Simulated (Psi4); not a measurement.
# B2PLYP/cc-pVDZ (density fitting, density fitting for correlation, sweep point 6) run of [HO2]− (hydroperoxide(1-))

What is the vertical ionisation energy of [HO2]− (hydroperoxide(1-)) at B2PLYP/cc-pVDZ (density fitting, density fitting for correlation, sweep point 6)? 

The results are computed with Psi4 1.11.

4 further runs of the same task are left out: 4 set aside as unsound or not needed.

**1. The structure to begin with**

The species is [HO2]− (3 atoms), meant as a singlet with charge -1. As SMILES, `[O-]O`. The shape is that of a PBE0-D4/def2-TZVPD optimisation.

Bond lengths: O1–O2 1.479 Å, O2–H3 0.961 Å. Angles: O1–O2–H3 100.1°.

**2. A single-point energy at B2PLYP/cc-pVDZ (density fitting, density fitting for correlation, sweep point 6)**

File calc.dat:

```
memory 1.6 GB

molecule {
  -1 1
  O     -0.67606842     1.93808422    -0.15274656
  O     -0.45780505    -0.84259108    -0.34156800
  H      1.13389237    -1.09551203     0.49429566
  units au
  symmetry c1
}

set basis cc-pVDZ
set reference rks
set puream true
set scf_type df
set num_frozen_docc 2
set dft_radial_points 99
set dft_spherical_points 590

e, wfn = energy('b2plyp', return_wfn=True)
```

Launch:

```bash
$ psi4 calc.dat calc.out -n 1
```

calc.out:

```text
[...]
  Running in c1 symmetry.
[...]
  Nuclear repulsion =   29.527067201919131
[...]
  Multiplicity = 1
[...]
  Nalpha       = 9
  Nbeta        = 9
[...]
    Number of basis functions: 33
[...]
   @DF-RKS iter   1:  -150.51760972503206   -6.60882e-01   1.67508e-02 DIIS/ADIIS
[...]
   @DF-RKS iter   8:  -150.64585545120909   -2.83224e-08   8.93225e-07 DIIS
[...]
    Orbital Energies [Eh]
    ---------------------
    Doubly Occupied:
       1A    -19.439014     2A    -19.341286     3A     -0.858476
       4A     -0.582883     5A     -0.234050     6A     -0.117782
       7A     -0.117763     8A      0.038124     9A      0.062446
[...]
  @DF-RKS Final Energy:  -150.64585545120909
   => Energetics <=
    Nuclear Repulsion Energy =             29.5270672019191309
    One-Electron Energy =                -273.0288718085195114
    Two-Electron Energy =                 101.3864061423176111
    DFT Exchange-Correlation Energy =      -8.5304569869262945
    Empirical Dispersion Energy =           0.0000000000000000
    VV10 Nonlocal Energy =                  0.0000000000000000
    Total Energy =                       -150.6458554512090586
[...]
 Multipole Moments:
 ------------------------------------------------------------------------------------
     Multipole            Electronic (a.u.)      Nuclear  (a.u.)        Total (a.u.)
 ------------------------------------------------------------------------------------
 L = 1.  Multiply by 2.5417464519 to convert [e a0] to [Debye]
 Dipole X            :         -0.3085339            0.8887421            0.5802082
 Dipole Y            :          0.1208221           -0.7937641           -0.6729420
 Dipole Z            :         -0.0000000           -0.0000000           -0.0000000
 Magnitude           :                                                    0.8885339
[...]
```

Run time: 5.7 s. Hardware: 1 thread of Intel Xeon at 2.70GHz, shared host; peak memory 0.37 GiB.

**3. Doublet neutral HO2, same level**

File ho2.inp:

```
memory 1600 MB

molecule {
  0 2
  O     -0.67606842     1.93808422    -0.15274656
  O     -0.45780505    -0.84259108    -0.34156800
  H      1.13389237    -1.09551203     0.49429566
  units au
  symmetry c1
}

set {
  reference            uks
  puream               true
  scf_type             df
  num_frozen_docc      2
  dft_radial_points    99
  dft_spherical_points 590
  maxiter              100
}

e_tot = energy("b2plyp/cc-pVDZ")
```

Launch:

```bash
$ psi4 -i ho2.inp -o ho2.out -n 1
```

ho2.out:

```text
[...]
  Running in c1 symmetry.
[...]
  Nuclear repulsion =   29.527067201919131
[...]
  Multiplicity = 2
[...]
  Nalpha       = 9
  Nbeta        = 8
[...]
    Number of basis functions: 33
[...]
   @DF-UKS iter   1:  -150.61985980124180   -7.63132e-01   7.23547e-03 ADIIS/DIIS
[...]
   @DF-UKS iter  13:  -150.65645432380288   -3.97517e-09   4.85658e-07 DIIS
[...]
   @S^2 Observed:                7.587475506E-01
[...]
    Orbital Energies [Eh]
    ---------------------
    Alpha Occupied:
       1A    -19.861541     2A    -19.836960     3A     -1.278486
       4A     -1.039309     5A     -0.614240     6A     -0.566588
       7A     -0.523486     8A     -0.415372     9A     -0.413600
    Alpha Virtual:
      10A      0.063202    11A      0.119088    12A      0.654316
      13A      0.920077    14A      0.937520    15A      0.972405
      16A      1.029938    17A      1.048155    18A      1.137064
      19A      1.375197    20A      1.381077    21A      1.549586
      22A      1.785735    23A      2.200062    24A      2.386761
      25A      2.444810    26A      2.611892    27A      2.647804
[...]
  @DF-UKS Final Energy:  -150.65645432380288
   => Energetics <=
    Nuclear Repulsion Energy =             29.5270672019191309
    One-Electron Energy =                -266.0148374206154358
    Two-Electron Energy =                  94.1566997649421609
    DFT Exchange-Correlation Energy =      -8.3253838700487055
    Empirical Dispersion Energy =           0.0000000000000000
    VV10 Nonlocal Energy =                  0.0000000000000000
    Total Energy =                       -150.6564543238028477
[...]
 Multipole Moments:
 ------------------------------------------------------------------------------------
     Multipole            Electronic (a.u.)      Nuclear  (a.u.)        Total (a.u.)
 ------------------------------------------------------------------------------------
 L = 1.  Multiply by 2.5417464519 to convert [e a0] to [Debye]
 Dipole X            :         -0.1797038            0.8887421            0.7090383
 Dipole Y            :          0.5207314           -0.7937641           -0.2730327
 Dipole Z            :          0.0000000           -0.0000000            0.0000000
 Magnitude           :                                                    0.7597909
[...]
```

Run time: 7.2 s. Hardware: 1 thread of Intel Xeon at 2.70GHz, shared host; peak memory 0.37 GiB.

**4. What came out**

Level: B2PLYP/cc-pVDZ (density fitting, density fitting for correlation, sweep point 6), 2 core orbitals frozen.

| quantity | value |
| --- | --- |
| singlet [HO2]−: total energy | -150.76767 Eh |
| singlet [HO2]−: HOMO energy (SCF part's orbitals) | 1.70 eV |
| singlet [HO2]−: LUMO energy (SCF part's orbitals) | 9.81 eV |
| singlet [HO2]−: HOMO–LUMO gap (to an unbound level, set by the basis) | 8.11 eV |
| doublet neutral HO2: total energy | -150.77549 Eh |
| doublet neutral HO2: HOMO energy (SCF part's orbitals) (highest over α and β) | -10.54 eV |
| doublet neutral HO2: LUMO energy (SCF part's orbitals) (lowest over α and β) | -1.04 eV |
| doublet neutral HO2: ⟨S²⟩ | 0.759 |
| vertical detachment energy (to the doublet neutral) | -0.213 eV |

**Reading.** The species is unbound against losing an electron at this level, by 0.21 eV (−4.9 kcal/mol); missing correlation or diffuse functions can give that sign where the real anion is bound. The HOMO (singlet [HO2]−) lies at positive energy, 1.70 eV; only total energies tell whether the electron is bound.
